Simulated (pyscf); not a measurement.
Single points on ωB97X-D3(BJ)/def2-SVP structures (PySCF, gas phase).

### Question
For H₃Si–AsH–SiH₃ + SiH₂ [singlet] → H₃Si–As(SiH₃)–SiH₃, an insertion (singlet surface; As–H broken, As–Si, H–Si formed), PBE/def2-TZVP gives ΔE‡ = -15.7 kcal/mol and ΔE = -66.1 kcal/mol (zero: the separated reactants). In which direction and how far do PBE0-D3(BJ)/def2-TZVP, M06-2X/def2-TZVP, ωB97M-D3(BJ)/def2-TZVP move these?

### Answer
PBE0-D3(BJ): ΔE‡ = -15.2 kcal/mol, ΔE = -71.4 kcal/mol; M06-2X: ΔE‡ = -9.5 kcal/mol, ΔE = -66.9 kcal/mol; ωB97M-D3(BJ): ΔE‡ = -6.0 kcal/mol, ΔE = -64.9 kcal/mol. PBE's barrier lies under all of them, by 0.4 to 9.7 kcal/mol. Its reaction energy lies among theirs. On the reactant side the descent ends in an adduct with a As–Si contact, 14.3 kcal/mol under the separated species and 2.6 kcal/mol under the saddle at ωB97X-D3(BJ)/def2-TZVP. At PBE, PBE0-D3(BJ), M06-2X and ωB97M-D3(BJ) alike the saddle geometry lies under the separated reactants, which points to a path from their complex (located at ωB97X-D3(BJ) alone). These are single points on another level's saddle; none of the four levels' own saddles was sought. What is counted as formed (As–Si) is already present as a longer contact in the reactant adduct; forming that adduct is a step of its own. At ωB97X-D3(BJ)/def2-TZVP the barrier from the zero used here is -11.7 kcal/mol. One saddle was located; it need not be the lowest between these sides. Elements up to Kr have no core potential and no relativistic terms here.
